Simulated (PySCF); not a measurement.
Molecule: `O(CC)C`, C3H8O.

Atom-mapped SMILES (the numbers label the heavy atoms): `[CH3:1][CH2:2][O:3][CH3:4]` (H(Xn): hydrogen on atom n).

Geometry PBE0-D3(BJ)/def2-SVP throughout; GIAO in PySCF 2.14, gas phase, one conformer, non-relativistic; equivalent atoms averaged; basis pcSseg-2.

Q: How do the absolute shieldings σ depend on the functional? (ppm; last column core-seconds on shared hosts with different chips, so compare them loosely; the GGAs took longer than the global hybrids here, which isn't the general rule, and the cause wasn't traced)

A: 
| functional | kind | C2 | C4 | C1 | O3 | H(C4) | H(C2) | H(C1) | core-s |
| --- | --- | --- | --- | --- | --- | --- | --- | --- | --- |
| HF | Hartree–Fock | 127.2 | 136.3 | 172.9 | 328.9 | 28.60 | 28.74 | 30.48 | 16 |
| LDA | LDA | 102.8 | 116.1 | 163.6 | 294.7 | 27.25 | 27.31 | 29.60 | 29 |
| PBE | GGA | 103.6 | 116.1 | 161.5 | 287.3 | 27.72 | 27.79 | 30.00 | 39 |
| BLYP | GGA | 98.1 | 111.2 | 156.3 | 279.9 | 27.87 | 27.98 | 30.15 | 38 |
| BP86 | GGA | 103.6 | 115.9 | 161.2 | 288.9 | 27.79 | 27.84 | 30.06 | 38 |
| OPBE | GGA | 112.0 | 123.1 | 166.6 | 294.1 | 27.85 | 27.87 | 30.07 | 39 |
| KT2 | GGA | 108.3 | 120.5 | 164.6 | 287.2 | 27.76 | 27.81 | 30.00 | 41 |
| KT3 | GGA | 108.4 | 120.2 | 163.0 | 284.3 | 27.97 | 28.03 | 30.17 | 37 |
| B97-D | GGA | 104.5 | 116.6 | 160.5 | 287.7 | 27.95 | 28.01 | 30.19 | 37 |
| B3LYP | global hybrid | 105.1 | 117.2 | 160.7 | 293.3 | 28.01 | 28.11 | 30.18 | 27 |
| PBE0 | global hybrid | 111.7 | 123.0 | 166.3 | 302.5 | 27.94 | 28.01 | 30.08 | 27 |
| mPW1PW91 | global hybrid | 111.2 | 122.4 | 165.5 | 302.3 | 28.00 | 28.07 | 30.13 | 23 |
| WP04 | global hybrid | 98.6 | 110.2 | 153.1 | 286.4 | 28.47 | 28.47 | 30.46 | 24 |
| B97-2 | global hybrid | 111.5 | 122.6 | 165.3 | 300.1 | 28.06 | 28.12 | 30.19 | 23 |
| BHandHLYP | global hybrid | 113.9 | 124.9 | 165.9 | 308.7 | 28.21 | 28.32 | 30.25 | 23 |
| CAM-B3LYP | range-separated hybrid | 109.5 | 121.2 | 164.4 | 303.7 | 27.96 | 28.08 | 30.12 | 30 |
| wB97X-D | range-separated hybrid | 112.4 | 123.4 | 166.4 | 306.5 | 28.07 | 28.14 | 30.18 | 29 |
| LC-wPBE | range-separated hybrid | 117.5 | 127.5 | 170.5 | 318.1 | 28.04 | 28.13 | 30.15 | 33 |

Q: Which nucleus moves most, in ppm?

A: O3 (ether oxygen): from 279.9 ppm with BLYP to 328.9 ppm with HF. The smallest spread is 0.89 ppm, at H(C1). Proton shifts span only some 12 ppm, so a few tenths of a ppm matter as much there as several ppm in carbon.

Hardware for the timed runs behind this: one thread of Arm Neoverse V1 or Arm Neoverse V2 (where recorded). Some machines were shared with other jobs.
